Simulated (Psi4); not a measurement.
# SiH2 (SMILES [SiH2]): B3LYP/def2-TZVP (sweep point 3)

What is the vertical singlet–triplet gap of SiH2 at B3LYP/def2-TZVP (sweep point 3)? The job is set up through a Python script.

Program for the calculation: Psi4 1.11.

### 1 Starting point

The species is SiH2 (3 atoms), meant as a singlet with charge 0. As SMILES, `[SiH2]`. Geometry: relaxed at PBE0-D4/def2-TZVP.

Bond lengths: Si1–H2 1.525 Å, Si1–H3 1.525 Å. Angles: H2–Si1–H3 91.2°.

### 2 The energy at B3LYP/def2-TZVP (sweep point 3)

run.py

```python
import psi4

psi4.set_memory(1600000000)
psi4.set_num_threads(1)
psi4.core.set_output_file('h2si.out', False)

molecule = psi4.geometry("""
0 1
Si    -0.491200     0.468600    -0.213600
H      0.840300     0.578600     0.522500
H     -0.349100    -1.047200    -0.308900
units angstrom
symmetry c1
""")

psi4.set_options({
    'basis': 'def2-TZVP',
    'puream': True,
    'scf_type': 'pk',
    'dft_radial_points': 99,
    'dft_spherical_points': 590,
})

result = psi4.energy("B3LYP")
print(f'B3LYP energy: {result:.10f} Eh')
```

Started as:

```
$ python run.py
```

h2si.out:

```text
[...]
  Running in c1 symmetry.
[...]
  Nuclear repulsion =    9.956246036569164
[...]
  Multiplicity = 1
[...]
  Nalpha       = 8
  Nbeta        = 8
[...]
    Number of basis functions: 49
[...]
   @RKS iter   1:  -290.60935195471376   -3.58517e-01   6.01288e-03 ADIIS/DIIS
[...]
   @RKS iter   6:  -290.64112866526989   -4.51015e-08   4.64353e-07 DIIS
[...]
    Orbital Energies [Eh]
    ---------------------
    Doubly Occupied:
       1A    -66.136322     2A     -5.293873     3A     -3.657790
       4A     -3.648959     5A     -3.646270     6A     -0.508996
       7A     -0.330125     8A     -0.246294
[...]
  @RKS Final Energy:  -290.64112866526989
   => Energetics <=
    Nuclear Repulsion Energy =              9.9562460365691638
    One-Electron Energy =                -421.8477174026542116
    Two-Electron Energy =                 138.6554517171104237
    DFT Exchange-Correlation Energy =     -17.4051090162953095
    Empirical Dispersion Energy =           0.0000000000000000
    VV10 Nonlocal Energy =                  0.0000000000000000
    Total Energy =                       -290.6411286652699459
[...]
 Multipole Moments:
 ------------------------------------------------------------------------------------
     Multipole            Electronic (a.u.)      Nuclear  (a.u.)        Total (a.u.)
 ------------------------------------------------------------------------------------
 L = 1.  Multiply by 2.5417464519 to convert [e a0] to [Debye]
 Dipole X            :         -1.3821153            1.3986185            0.0165031
 Dipole Y            :          1.2198837           -1.2344223           -0.0145386
 Dipole Z            :          0.0000000            0.0000000            0.0000000
 Magnitude           :                                                    0.0219938
[...]
```

Standard output:

```text
B3LYP energy: -290.6411286653 Eh
```

It took 1.9 s on 1 thread of AMD EPYC 9R45 (Zen 5), shared host; peak memory 0.45 GiB.

### 3 The triplet at the same level

calc.py

```python
import psi4

psi4.set_memory(1600000000)
psi4.set_num_threads(1)
psi4.set_output_file('run.log', False)

mol = psi4.geometry("""
0 3
Si    -0.491200     0.468600    -0.213600
H      0.840300     0.578600     0.522500
H     -0.349100    -1.047200    -0.308900
symmetry c1
""")

psi4.set_options({
    'basis': 'def2-TZVP',
    'reference': 'uks',
    'puream': True,
    'scf_type': 'pk',
    'dft_radial_points': 99,
    'dft_spherical_points': 590,
    'maxiter': 150,
})

result, w = psi4.energy('b3lyp', return_wfn=True)
print(f'b3lyp energy: {result:.10f} Eh')
for k, v in sorted(psi4.core.scalar_variables().items()):
    print(f'{k:45s} {v:18.10f}')
```

Started as:

```
$ python calc.py
```

run.log:

```text
[...]
  Running in c1 symmetry.
[...]
  Nuclear repulsion =    9.956246036569164
[...]
  Multiplicity = 3
[...]
  Nalpha       = 9
  Nbeta        = 7
[...]
    Number of basis functions: 49
[...]
   @UKS iter   1:  -290.55313973456390   -3.02305e-01   6.38618e-03 ADIIS/DIIS
[...]
   @UKS iter   7:  -290.59359258624727   -4.01998e-08   7.09573e-07 DIIS
[...]
   @S^2 Observed:                2.002068774E+00
[...]
    Orbital Energies [Eh]
    ---------------------
    Alpha Occupied:
       1A    -66.141935     2A     -5.301147     3A     -3.661993
       4A     -3.660971     5A     -3.656250     6A     -0.532278
       7A     -0.344143     8A     -0.297713     9A     -0.200175
    Alpha Virtual:
      10A     -0.001482    11A      0.043647    12A      0.147170
      13A      0.163384    14A      0.165319    15A      0.171053
      16A      0.179225    17A      0.183826    18A      0.185693
      19A      0.284295    20A      0.373542    21A      0.424520
      22A      0.486969    23A      0.910489    24A      0.916162
      25A      0.920708    26A      0.925772    27A      0.933248
[...]
  @UKS Final Energy:  -290.59359258624727
   => Energetics <=
    Nuclear Repulsion Energy =              9.9562460365691638
    One-Electron Energy =                -421.7183601360867442
    Two-Electron Energy =                 138.5637250063279566
    DFT Exchange-Correlation Energy =     -17.3952034930576325
    Empirical Dispersion Energy =           0.0000000000000000
    VV10 Nonlocal Energy =                  0.0000000000000000
    Total Energy =                       -290.5935925862472686
[...]
 Multipole Moments:
 ------------------------------------------------------------------------------------
     Multipole            Electronic (a.u.)      Nuclear  (a.u.)        Total (a.u.)
 ------------------------------------------------------------------------------------
 L = 1.  Multiply by 2.5417464519 to convert [e a0] to [Debye]
 Dipole X            :         -1.5911952            1.3986185           -0.1925768
 Dipole Y            :          1.4044041           -1.2344223            0.1699818
 Dipole Z            :          0.0000000            0.0000000            0.0000000
 Magnitude           :                                                    0.2568650
[...]
```

Standard output:

```text
b3lyp energy: -290.5935925862 Eh
CURRENT ENERGY                                   -290.5935925862
CURRENT REFERENCE ENERGY                         -290.5935925862
DD SOLVATION ENERGY                                 0.0000000000
DFT FUNCTIONAL TOTAL ENERGY                      -290.5935925862
DFT TOTAL ENERGY                                 -290.5935925862
DFT VV10 ENERGY                                     0.0000000000
DFT XC ENERGY                                     -17.3952034931
GRID ELECTRONS ALPHA                                9.0000000640
GRID ELECTRONS BETA                                 7.0000000511
GRID ELECTRONS TOTAL                               16.0000001151
NUCLEAR REPULSION ENERGY                            9.9562460366
ONE-ELECTRON ENERGY                              -421.7183601361
PCM POLARIZATION ENERGY                             0.0000000000
PE ENERGY                                           0.0000000000
SCF ITERATION ENERGY                             -290.5935925862
SCF ITERATIONS                                      7.0000000000
SCF TOTAL ENERGY                                 -290.5935925862
TWO-ELECTRON ENERGY                               138.5637250063
XC GRID RADIAL POINTS                              99.0000000000
XC GRID SPHERICAL POINTS                          590.0000000000
XC GRID TOTAL POINTS                           168273.0000000000
```

It took 2.9 s on 1 thread of AMD EPYC 9R45 (Zen 5), shared host; peak memory 0.45 GiB.

### 4 Summary of results

At B3LYP/def2-TZVP (sweep point 3):

```
                                        quantity          value
                           singlet: total energy  -290.64113 Eh
                          singlet: dipole moment         0.06 D
                            singlet: HOMO energy       -6.70 eV
                            singlet: LUMO energy       -3.30 eV
                          singlet: HOMO–LUMO gap        3.40 eV
                           triplet: total energy  -290.59359 Eh
                          triplet: dipole moment         0.65 D
     triplet: HOMO energy (highest over α and β)       -5.45 eV
      triplet: LUMO energy (lowest over α and β)       -4.62 eV
                                   triplet: ⟨S²⟩          2.002
vertical energy of the triplet above the singlet       1.294 eV
```

At this shape the triplet lies 1.29 eV (30 kcal/mol) above the singlet.
